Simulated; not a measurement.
Energy of rutile TiO2 less that of anatase TiO2 (metastable phase), by level of theory

No measured value is used here.

| level (code) | value (meV/atom) |
|---|---|
| LDA | 12 |
| PBE | 33 |
| PBEsol | [?] |
| PBE-D3(BJ) | 9 |
| PBE-D4 | 14 |
| rVV10 | [?] |
| r²SCAN | 14 |
| r²SCAN-D4 | 8 |
| r²SCAN+rVV10 | 2 |
| HSE06 | [?] |
| PBE0 | 29 |

### Question
What belongs in the gaps?

### Answer

- PBEsol, value (meV/atom): 21
- rVV10, value (meV/atom): 4
- HSE06, value (meV/atom): 31

Values are at the level's own relaxed cell; PBE0 at the r²SCAN cell. The program's density-functional and Hartree–Fock values are scalar-relativistic unless marked +SOC, with PAW data made under PBE.
